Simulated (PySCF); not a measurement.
# C(OH)2: relaxation and vibrations of the triplet

Aim: relax C(OH)2 as a triplet from a hand-made linear geometry, check by its vibrations whether the end is a minimum, and collect its spectrum and constants.

Program: PySCF 2.14.0. Level of theory: PBE0, basis C def2-TZVP, O def2-TZVP, H def2-TZVP, no relativity, density fitting. These are calculated values, not measurements.

## (1) Where the work starts

5 atoms, charge 0, spin multiplicity 3.

Bond lengths: C1–O2 1.380 Å, C1–O3 1.380 Å, O2–H4 0.960 Å, O3–H5 0.960 Å. Angles: O2–C1–O3 180.0°, C1–O2–H4 130.0°, C1–O3–H5 130.0°.

```xyz
5
charge 0 multiplicity 3
C     0.0000    0.0000    0.0000
O     0.0000    0.0000    1.3800
O     0.0000    0.0000   -1.3800
H    -0.7354    0.0000    1.9971
H     0.7354    0.0000   -1.9971
```

## (2) First SCF at the start

One driver script runs all steps and calls PySCF; scf.py shows how it sets up the SCF of each step. The optimiser is the driver's own. After this first run the driver tries any further starts and a stability analysis.

The input, scf.py:

```python
from pyscf import gto, scf, dft
mol = gto.M(atom='''
C      0.000000     0.000000     0.000000
O      0.000000     0.000000     1.380000
O      0.000000     0.000000    -1.380000
H     -0.735400     0.000000     1.997100
H      0.735400     0.000000    -1.997100''',
    basis={'C': 'def2-TZVP', 'O': 'def2-TZVP', 'H': 'def2-TZVP'},
    charge=0, spin=2)
mf = dft.UKS(mol, xc='PBE0')
mf.grids.atom_grid = (50, 194)
aux = {'C': 'def2-universal-JKFIT', 'O': 'def2-universal-JKFIT', 'H': 'def2-universal-JKFIT'}
mf = mf.density_fit(auxbasis=aux)
mf.conv_tol = 1e-08
mf.diis_space = 10
mf.max_cycle = 60
mf.init_guess = 'minao'
mf.verbose = 4
mf.kernel()
```

Command:

```sh
$ OMP_NUM_THREADS=4 python axn.py task.json out
```

What it wrote:

```text
init E= -189.72748042721
[... the frontier-level lines of each cycle are left out ...]
cycle= 1 E= -189.266413268151  delta_E= 0.461  |g|= 0.548  |ddm|= 2.18
cycle= 2 E= -189.029201022464  delta_E= 0.237  |g|= 0.975  |ddm|= 0.803
cycle= 3 E= -189.375324852349  delta_E= -0.346  |g|= 0.0626  |ddm|= 0.513
cycle= 4 E= -189.377004285453  delta_E= -0.00168  |g|= 0.0324  |ddm|= 0.155
cycle= 5 E= -189.377537927914  delta_E= -0.000534  |g|= 0.00528  |ddm|= 0.0512
cycle= 6 E= -189.377566316504  delta_E= -2.84e-05  |g|= 0.00159  |ddm|= 0.0174
cycle= 7 E= -189.377571832152  delta_E= -5.52e-06  |g|= 0.000589  |ddm|= 0.00397
cycle= 8 E= -189.377572784973  delta_E= -9.53e-07  |g|= 0.000124  |ddm|= 0.00188
cycle= 9 E= -189.377572807911  delta_E= -2.29e-08  |g|= 2.54e-05  |ddm|= 0.000343
cycle= 10 E= -189.377572808713  delta_E= -8.02e-10  |g|= 4.4e-06  |ddm|= 6.78e-05
Extra cycle  E= -189.377572808734  delta_E= -2.13e-11  |g|= 3.28e-06  |ddm|= 1.22e-05
converged SCF energy = -189.377572808734  <S^2> = 2.0111049  2S+1 = 3.0073942
```

This step, with its further starts and checks, needed 19 s of wall time on 4 threads, shared host.

Energies from each starting density:

```
                      start  energy (Eh)
    the minimal-basis guess  -189.377573
a thermally smeared density  -189.377573
      a smeared PBE density  -189.377573
```

No lower solution of this spin turned up from the other starts or in the test of internal stability.

## (3) Relaxing the triplet from the linear start

The program finds C2h symmetry in the start, which this walk keeps. The walk stops when the largest gradient is under 0.0003 Eh/bohr and the energy has settled too.

Changes to scf.py since step 2:

```diff
@@ -4 +4 @@
-O      0.000000     0.000000     1.380000
+O     -0.000000     0.000000     1.380000
@@ -17 +16,0 @@
-mf.init_guess = 'minao'
```

The optimiser's trace:

```csv
step,energy (Eh),change (kJ/mol),largest symmetric gradient (Eh/bohr)
0,-189.377573,0.00,0.04399
1,-189.388476,-28.63,0.01360
2,-189.390929,-35.07,0.01512
3,-189.391643,-36.94,0.00539
4,-189.391821,-37.41,0.00287
5,-189.391863,-37.52,0.00130
6,-189.391879,-37.56,0.00017
7,-189.391879,-37.56,0.00002
```

The walk took 21 s.

Positions (Å) and forces (eV/Å) along the way:

```
step 0
C    0.000   0.000   0.000   0.000   0.000   0.000
O    0.000   0.000   1.380   2.262   0.000  -0.282
O    0.000   0.000  -1.380  -2.262   0.000   0.282
H   -0.735   0.000   1.997  -1.591   0.000   0.077
H    0.735   0.000  -1.997   1.591   0.000  -0.077
step 1
C    0.000   0.000   0.000   0.000   0.000   0.000
O    0.081   0.000   1.381   0.123   0.000   0.325
O   -0.081   0.000  -1.381  -0.123   0.000  -0.325
H   -0.762   0.000   1.918   0.204   0.000  -0.700
H    0.762   0.000  -1.918  -0.204   0.000   0.700
step 4
C    0.000   0.000   0.000   0.000   0.000   0.000
O    0.134   0.000   1.370   0.020   0.000   0.148
O   -0.134   0.000  -1.370  -0.020   0.000  -0.148
H   -0.752   0.000   1.798   0.001   0.000  -0.015
H    0.752   0.000  -1.798  -0.001   0.000   0.015
step 7
C    0.000   0.000   0.000   0.000   0.000   0.000
O    0.136   0.000   1.380   0.001   0.000  -0.001
O   -0.136   0.000  -1.380  -0.001   0.000   0.001
H   -0.753   0.000   1.798  -0.002   0.000   0.001
H    0.753   0.000  -1.798   0.002   0.000  -0.001
```

End point (C2h, 7 steps, 37.6 kJ/mol gained): C–O 1.387 Å (×2), O–H 0.982 Å (×2); C–O–H 109.6° (×2), O–C–O 180.0°.

## (4) Hessian and properties

The point is checked on the finer grid, and tightened if its gradient asks for it. The Hessian and the dipole derivatives come from central differences of analytic gradients, with steps of 0.01 bohr.

Changes to scf.py since step 3:

```diff
@@ -4,4 +4,4 @@
-O     -0.000000     0.000000     1.380000
-O      0.000000     0.000000    -1.380000
-H     -0.735400     0.000000     1.997100
-H      0.735400     0.000000    -1.997100''',
+O      0.135670     0.000000     1.380145
+O     -0.135670     0.000000    -1.380145
+H     -0.753198     0.000000     1.798303
+H      0.753198     0.000000    -1.798303''',
@@ -11 +11 @@
-mf.grids.atom_grid = (50, 194)
+mf.grids.atom_grid = (75, 302)
@@ -14 +13,0 @@
-mf.conv_tol = 1e-08
```

The driver hands on the density of the step before, so the log starts near convergence.

SCF at the final geometry:

```text
init E= -189.391875449318
[... the frontier-level lines of each cycle are left out ...]
cycle= 1 E= -189.391875449318  delta_E= 2.27e-13  |g|= 9.69e-07  |ddm|= 2.8e-06
Extra cycle  E= -189.391875449318  delta_E= 3.98e-13  |g|= 1.26e-06  |ddm|= 3.58e-06
converged SCF energy = -189.391875449318  <S^2> = 2.0102117  2S+1 = 3.0068001
```

The whole step took 74 s.

Geometry: C2h; C–O 1.387 Å (×2), O–H 0.982 Å (×2); C–O–H 109.6° (×2), O–C–O 180.0°.

Wavenumbers (cm⁻¹): 3607i, 380, 477, 565, 629, 1002, 1244, 3455, 3470. These are not to be trusted: the point is only loosely found or the SCF state changes between the displacements.

## (5) Downhill along the imaginary mode

The start is the last point, displaced along its most imaginary mode.

The program finds C2 symmetry in the start, which this walk keeps. The walk stops when the largest gradient is under 0.0003 Eh/bohr and the energy has settled too.

Changes to scf.py since step 4:

```diff
@@ -3,5 +3,5 @@
-C      0.000000     0.000000     0.000000
-O      0.135670     0.000000     1.380145
-O     -0.135670     0.000000    -1.380145
-H     -0.753198     0.000000     1.798303
-H      0.753198     0.000000    -1.798303''',
+C      0.000000     0.120000    -0.000000
+O      0.135670    -0.041909     1.380145
+O     -0.135670    -0.041909    -1.380145
+H     -0.753198    -0.049281     1.798303
+H      0.753198    -0.049281    -1.798303''',
@@ -11 +11 @@
-mf.grids.atom_grid = (75, 302)
+mf.grids.atom_grid = (50, 194)
@@ -13,0 +14 @@
+mf.conv_tol = 1e-08
```

Steps of the walk:

```csv
step,energy (Eh),change (kJ/mol),largest symmetric gradient (Eh/bohr)
0,-189.423879,0.00,0.09647
1,-189.466118,-110.90,0.04693
2,-189.484694,-159.67,0.01806
3,-189.485745,-162.43,0.00829
4,-189.486122,-163.42,0.00372
5,-189.486126,-163.43,0.00738
6,-189.486309,-163.91,0.00086
7,-189.486331,-163.97,0.00082
8,-189.486355,-164.03,0.00060
9,-189.486356,-164.04,0.00006
```

The walk took 28 s.

Geometry (Å) and forces (eV/Å) at some steps:

```
step 0
C    0.000   0.120   0.000   0.000   4.961   0.000
O    0.136  -0.042   1.380  -0.451  -2.330  -1.399
O   -0.136  -0.042  -1.380   0.451  -2.330   1.399
H   -0.753  -0.049   1.798   0.404  -0.151  -0.390
H    0.753  -0.049  -1.798  -0.404  -0.151   0.390
step 1
C    0.000   0.332   0.000   0.000   0.780   0.000
O    0.130  -0.136   1.328  -0.648  -0.282  -2.413
O   -0.130  -0.136  -1.328   0.649  -0.282   2.413
H   -0.742  -0.061   1.772   0.512  -0.108  -0.493
H    0.742  -0.061  -1.772  -0.512  -0.108   0.493
step 5
C    0.000   0.526   0.000   0.000  -0.380   0.000
O    0.145  -0.104   1.185  -0.077   0.169  -0.339
O   -0.145  -0.104  -1.185   0.077   0.169   0.339
H   -0.707  -0.190   1.640   0.072   0.021  -0.101
H    0.707  -0.190  -1.640  -0.072   0.021   0.101
step 9
C    0.000   0.541   0.000   0.000   0.001   0.000
O    0.154  -0.083   1.175   0.004   0.002   0.002
O   -0.154  -0.083  -1.175  -0.004   0.002  -0.002
H   -0.701  -0.218   1.608  -0.002  -0.002   0.003
H    0.701  -0.218  -1.608   0.002  -0.002  -0.003
```

End point (C2, 9 steps, 164.0 kJ/mol gained): C–O 1.339 Å (×2), O–H 0.968 Å (×2); C–O–H 110.8° (×2), O–C–O 124.4°.

## (6) Frequencies

The same treatment as at the point before.

Changes to scf.py since step 5:

```diff
@@ -3,5 +3,5 @@
-C      0.000000     0.120000    -0.000000
-O      0.135670    -0.041909     1.380145
-O     -0.135670    -0.041909    -1.380145
-H     -0.753198    -0.049281     1.798303
-H      0.753198    -0.049281    -1.798303''',
+C      0.000000     0.467623     0.000000
+O      0.154212    -0.157025     1.174830
+O     -0.154212    -0.157025    -1.174830
+H     -0.701036    -0.291845     1.608063
+H      0.701036    -0.291845    -1.608063''',
@@ -11 +11 @@
-mf.grids.atom_grid = (50, 194)
+mf.grids.atom_grid = (75, 302)
@@ -14 +13,0 @@
-mf.conv_tol = 1e-08
```

Log of the central SCF (cycles and frontier levels):

```text
init E= -189.486346791287
[... the frontier-level lines of each cycle are left out ...]
cycle= 1 E= -189.486346790952  delta_E= 3.35e-10  |g|= 3.92e-05  |ddm|= 3.03e-05
cycle= 2 E= -189.486346789999  delta_E= 9.53e-10  |g|= 6.6e-05  |ddm|= 5.05e-05
cycle= 3 E= -189.486346791471  delta_E= -1.47e-09  |g|= 7.72e-07  |ddm|= 3.16e-05
cycle= 4 E= -189.486346791472  delta_E= -6.25e-13  |g|= 3.17e-08  |ddm|= 7.26e-07
Extra cycle  E= -189.486346791472  delta_E= 1.71e-13  |g|= 3.94e-08  |ddm|= 3.47e-08
converged SCF energy = -189.486346791472  <S^2> = 2.0051863  2S+1 = 3.0034556
```

The whole step needed 71 s of wall time on 4 threads, shared host.

Geometry: C2; C–O 1.339 Å (×2), O–H 0.968 Å (×2); C–O–H 110.8° (×2), O–C–O 124.4°.

Modes, for the most abundant isotopes:

| symmetry | ω (cm⁻¹) | IR (km/mol) | μ (u) |
| --- | --- | --- | --- |
| a | 260 | 186 | 1.06 |
| b | 417 | 83.6 | 1.30 |
| a | 553 | 7.2 | 11.79 |
| a | 1083 | 34.4 | 6.71 |
| b | 1168 | 301 | 1.74 |
| a | 1190 | 10.7 | 1.19 |
| b | 1384 | 91.0 | 3.03 |
| b | 3692 | 53.2 | 1.07 |
| a | 3696 | 0.1 | 1.07 |

No imaginary mode, so this is a minimum.

Constants and moments:

```yaml
Dipole_moment: 0.65 D
Highest_occupied_level: -5.35 eV
Lowest_empty_level: -1.81 eV
Rotational_constants: 3.321, 0.3298, 0.3168 cm⁻¹
Zero-point_energy: 80.4 kJ/mol
Principal_polarisabilities: 17.2, 18.3, 28.0 bohr³
Atomisation_energy_without_zero-point_energy: 1685 kJ/mol
Principal_traceless_quadrupole_moments_about_the_centre_of_mass: -6.69, -3.17, 9.86 D Å
Entropy_at_298.15_K_and_1_bar_electronic_part_spin_only: 261.8 J/(mol K)
Heat_capacity_Cp_at_298.15_K: 54.8 J/(mol K)
Enthalpy_at_298.15_K_above_0_K: 12.61 kJ/mol
Rotational_symmetry_number: 2
Spin_squared_⟨S²⟩: 2.005
```

Populations by atom (charges in e):

| atom | Mulliken | Löwdin | polar tensor | spin (Mulliken) | Mayer order to C1 |
| --- | --- | --- | --- | --- | --- |
| C1 | 0.05 | -0.46 | 0.59 | 1.71 | – |
| O2,3 | -0.36 | 0.04 | -0.55 | 0.10 | 1.17 |
| H4,5 | 0.33 | 0.19 | 0.25 | 0.04 | 0.03 |

Outer orbital energies (eV). α occupied: -18.72, -16.53, -13.24, -13.00, -12.23, -9.76, -7.25, -5.35; empty: 0.86, 1.34, 5.19, 5.27. β occupied: -30.31, -29.02, -17.72, -15.94, -12.24, -11.80, -11.42, -9.37; empty: -1.81, 0.32, 1.37, 1.68.

Mulliken populations on C1: s 3.30, p 2.49, d 0.14, f 0.02.

## (7) Results

| quantity | value |
| --- | --- |
| minimum | triplet, C2 |
| geometry | C–O 1.339 Å (×2), O–H 0.968 Å (×2); C–O–H 110.8° (×2), O–C–O 124.4° |
| wavenumbers (cm⁻¹) | 260 (a), 417 (b), 553 (a), 1083 (a), 1168 (b), 1190 (a), 1384 (b), 3692 (b), 3696 (a) |
| dipole moment | 0.65 D |
| highest occupied, lowest empty level (either spin) | -5.35, -1.81 eV |
| polar-tensor charge of C1 | +0.59 e |
| zero-point energy | 80.4 kJ/mol |
| entropy at 298.15 K | 261.8 J/(mol K) |
| atomisation energy (no zero-point energy) | 1685 kJ/mol |
| ⟨S²⟩ | 2.005 |

**Reading.** The linear start (C2h) ends in a minimum of C2 symmetry. The strongest infrared band lies at 1168 cm⁻¹ (b). Most of the spin sits on C1 (Mulliken spin 1.71, against 2 for the whole molecule). Other starts or spin states, not run here, may lie lower.

The search up to here took 3.5 min.
